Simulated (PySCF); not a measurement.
# C4H8NS−: a tour of settings, part 2 of 2

PySCF 2.14.0. Atoms count from 0. The steps go on from the part before.

**6. Indirect couplings: X3LYP/cc-pVDZ**

What the job is given:

```
{"job": {"kind": "j", "xc": "X3LYP", "basis": "cc-pVDZ"}, "charge": -1, "multiplicity": 1}
C     -1.165307     1.184306     0.229055
N     -0.438070     0.162716    -0.493663
C     -0.848151    -1.158550    -0.093825
C      0.980004     0.395435    -0.485565
C      1.931056    -0.379111     0.049970
S      3.611163    -0.064599    -0.036738
H     -0.839216     2.163547    -0.120179
H     -2.237828     1.078864     0.031515
H     -1.009672     1.138721     1.321973
H     -0.280283    -1.892057    -0.664084
H     -1.913856    -1.281038    -0.318418
H     -0.701806    -1.362612     0.981804
H      1.244776     1.313580    -0.994069
H      1.666513    -1.299675     0.570058
```

Level: X3LYP/cc-pVDZ indirect spin-spin coupling, non-relativistic, gas phase.

The log of the run:

```text
coarse grid: 11992 points
cycle   1  E = -609.9250372149  dE =  6.475e-01  |g| = 5.031e-01  |ddm| = 6.839e+00
cycle   2  E = -609.9144139357  dE =  1.062e-02  |g| = 5.535e-01  |ddm| = 3.270e+00
cycle   3  E = -610.0168678221  dE = -1.025e-01  |g| = 1.077e-01  |ddm| = 1.834e+00
cycle   4  E = -610.0192738076  dE = -2.406e-03  |g| = 6.221e-02  |ddm| = 2.678e-01
cycle   5  E = -610.0202678481  dE = -9.940e-04  |g| = 1.138e-02  |ddm| = 9.972e-02
cycle   6  E = -610.0202939966  dE = -2.615e-05  |g| = 4.114e-03  |ddm| = 2.117e-02
cycle   7  E = -610.0202977065  dE = -3.710e-06  |g| = 7.605e-04  |ddm| = 7.045e-03
final grid: 110552 points
cycle   8  E = -610.0403488611  dE = -2.627e-05  |g| = 5.925e-03  |ddm| = 5.220e-02
cycle   9  E = -610.0403396239  dE =  9.237e-06  |g| = 8.094e-03  |ddm| = 2.604e-02
cycle  10  E = -610.0403578243  dE = -1.820e-05  |g| = 1.614e-03  |ddm| = 1.613e-02
cycle  11  E = -610.0403585670  dE = -7.426e-07  |g| = 1.948e-04  |ddm| = 2.963e-03
cycle  12  E = -610.0403585746  dE = -7.647e-09  |g| = 8.709e-05  |ddm| = 4.608e-04
cycle  13  E = -610.0403585766  dE = -1.955e-09  |g| = 3.150e-05  |ddm| = 2.038e-04
cycle  14  E = -610.0403585768  dE = -2.502e-10  |g| = 7.052e-06  |ddm| = 6.253e-05
converged SCF energy = -610.0403585768

Indirect spin-spin couplings (Hz)
  i      j    bonds     total        FC       PSO       DSO        SD
  0 C    1 N    1     -8.991    -8.896     0.438    -0.099    -0.433
  0 C    2 C    2     -1.733    -1.516    -0.199    -0.017         -
  0 C    3 C    2     -4.561    -4.280    -0.291     0.010         -
  0 C    4 C    3      3.818     3.742     0.121    -0.045         -
  0 C    5 S    4      0.748     0.692     0.069    -0.013         -
  0 C    6 H    1    136.372   135.162     0.418     0.791         -
  0 C    7 H    1    126.907   125.523     0.587     0.796         -
  0 C    8 H    1    132.026   130.826     0.388     0.812         -
  0 C    9 H    3      9.516     9.723     0.341    -0.547         -
  0 C   10 H    3      0.860     0.893    -0.024    -0.009         -
  0 C   11 H    3      3.254     3.287    -0.017    -0.017         -
  0 C   12 H    3      1.742     1.740     0.014    -0.012         -
  0 C   13 H    4     -1.496    -1.475     0.159    -0.181         -
  1 N    2 C    1    -12.115   -12.158     0.553    -0.101    -0.409
  1 N    3 C    1    -13.539   -13.908     0.734    -0.120    -0.245
  1 N    4 C    2      0.276     0.007     0.280     0.001    -0.013
  1 N    5 S    3      0.390     0.125     0.269     0.007    -0.011
  1 N    6 H    2     -1.088    -0.939    -0.159     0.023    -0.013
  1 N    7 H    2     -2.016    -1.911    -0.131     0.030    -0.004
  1 N    8 H    2     -0.827    -0.588    -0.280     0.058    -0.017
  1 N    9 H    2     -1.115    -0.989    -0.131     0.014    -0.010
  1 N   10 H    2     -1.873    -1.782    -0.115     0.025    -0.000
  1 N   11 H    2     -1.191    -0.948    -0.276     0.058    -0.025
  1 N   12 H    2     -8.746    -8.798     0.033     0.020    -0.000
  1 N   13 H    3     -0.567    -0.588     0.010    -0.017     0.028
  2 C    3 C    2     -1.056    -0.862    -0.190    -0.004         -
  2 C    4 C    3      3.244     3.241    -0.032     0.036         -
  2 C    6 H    3      8.965     9.175     0.340    -0.550         -
  2 C    7 H    3      1.143     1.178    -0.030    -0.005         -
  2 C    8 H    3      2.994     3.009     0.010    -0.026         -
  2 C    9 H    1    136.236   135.017     0.387     0.831         -
  2 C   10 H    1    128.671   127.212     0.636     0.823         -
  2 C   11 H    1    132.679   131.381     0.446     0.853         -
  2 C   12 H    3      5.067     5.284     0.301    -0.518         -
  2 C   13 H    4      1.422     1.245    -0.188     0.365         -
  3 C    4 C    1     97.442   104.393    -7.212     0.261         -
  3 C    5 S    2      2.395     2.811    -0.408    -0.008         -
  3 C    6 H    3      2.006     1.944    -0.112     0.173         -
  3 C    7 H    3      6.281     6.520     0.228    -0.467         -
  3 C    8 H    3      0.350     0.366    -0.026     0.009         -
  3 C    9 H    3      1.097     1.129    -0.145     0.113         -
  3 C   10 H    3      5.097     5.352     0.224    -0.479         -
  3 C   11 H    3     -0.094     0.012    -0.047    -0.059         -
  3 C   12 H    1    163.670   162.062     0.437     1.171         -
  3 C   13 H    2      5.540     6.885    -1.088    -0.256         -
  4 C    5 S    1    -17.417   -13.319    -4.135     0.038         -
  4 C    6 H    4      0.265     0.291     0.160    -0.185         -
  4 C    7 H    4      0.608     0.672     0.269    -0.333         -
  4 C    9 H    4      0.915     0.774    -0.149     0.291         -
  4 C   10 H    4      0.449     0.546     0.213    -0.311         -
  4 C   11 H    4      0.634     0.581    -0.143     0.196         -
  4 C   12 H    2      4.264     5.578    -1.050    -0.264         -
  4 C   13 H    1    144.991   143.692     0.147     1.152         -
  5 S   12 H    3     -0.006     0.577    -0.583    -0.000         -
  5 S   13 H    2      2.183     2.777    -0.518    -0.077         -
  6 H    7 H    2     -9.602    -9.093     1.880    -2.390         -
  6 H    8 H    2     -9.085    -8.646     1.783    -2.223         -
  6 H    9 H    4      1.311     1.886     1.438    -2.013         -
  6 H   11 H    4     -0.991    -0.449     1.209    -1.751         -
  6 H   12 H    4      0.576    -0.055    -1.052     1.684         -
  6 H   13 H    5     -0.468    -0.150     0.839    -1.156         -
  7 H    8 H    2     -6.712    -6.277     1.802    -2.237         -
  7 H   10 H    4      0.243    -0.208    -1.034     1.485         -
  7 H   11 H    4      0.472     0.613     0.473    -0.614         -
  7 H   12 H    4     -0.315     0.087     1.066    -1.468         -
  7 H   13 H    5     -0.277    -0.013     0.835    -1.099         -
  8 H    9 H    4     -0.903    -0.395     1.233    -1.741         -
  8 H   10 H    4      0.494     0.658     0.547    -0.710         -
  8 H   11 H    4      1.029     0.590    -0.841     1.280         -
  8 H   12 H    4      0.193     0.362     0.700    -0.869         -
  9 H   10 H    2     -9.764    -9.280     1.844    -2.327         -
  9 H   11 H    2     -8.913    -8.519     1.726    -2.120         -
  9 H   12 H    4     -0.406     0.092     0.982    -1.479         -
  9 H   13 H    5      0.417    -0.406    -1.279     2.102         -
 10 H   11 H    2     -6.941    -6.555     1.765    -2.151         -
 10 H   12 H    4     -0.293     0.238     1.318    -1.849         -
 10 H   13 H    5     -0.220     0.005     0.787    -1.013         -
 11 H   12 H    4     -0.677    -0.076     1.243    -1.844         -
 11 H   13 H    5      0.335    -0.487    -1.377     2.200         -
 12 H   13 H    3      7.581     8.915     1.592    -2.926         -
```

It took 46 s on 1 thread of AMD EPYC, shared host; peak memory 0.71 GiB.

The basis is not made for couplings: without tight functions at the nuclei these values are rough.

In short: J(C3,H12) 163.7 Hz, J(C4,H13) 145.0 Hz, J(C0,H6) 132.1 Hz (means over like pairs).

**7. Comparing the runs: spin-spin couplings**

Couplings (Hz), each a mean over the pairs like the one named, with basis size and wall time:

```csv
run,C3–H12,C4–H13,C0–H6,C3–C4,C4–S5,H6–H7,H12–H13,functions,time
wB97X-D/6-31G,167.2,147.0,134.4,87.8,-21.5,-14.4,10.5,74,33 s
X3LYP/cc-pVDZ,163.7,145.0,132.1,97.4,-17.4,-8.5,7.6,128,46 s
```

**8. What came out**

The summary covers parts 1 to 2.

| quantity | value |
| --- | --- |
| largest coupling of the table (wB97X-D/6-31G) | 1J(C,H) C3–H12, 167.2 Hz |
| lowest singlet (BHandHLYP/def2-SVPD) | 3.27 eV (379 nm), f = 0.021 |
| brightest single state of those computed | state 2, 3.86 eV, f = 0.037 |
| range of J(C3,H12), mean over like pairs | 163.7 to 167.2 Hz |
| property runs in this session | 5, of which 1 failed and 1 gave unsound results |

**Reading.** Single values in the summary come from the first run of each kind that ended normally (wB97X-D/6-31G; BHandHLYP/def2-SVPD), which need not be the best level. Of the pairs tabulated at wB97X-D/6-31G, C3–H12 couples most strongly (167.2 Hz; Fermi contact 165.3 Hz). Couplings across rotatable bonds belong to this one conformer; where others are populated, the observed values are averages. The lowest singlet, at 3.27 eV, is HOMO→LUMO 0.94 and is weak; of the 3 states computed, the strongest absorption comes from state 2 at 3.86 eV. The lowest singlet lies above −ε(HOMO); no detachment energy was computed, so the anion's states may not be bound. The coupling C3–H12, as a mean over pairs of its kind, runs from 163.7 Hz (X3LYP/cc-pVDZ) to 167.2 Hz (wB97X-D/6-31G). Couplings from bases without tight functions are rough.
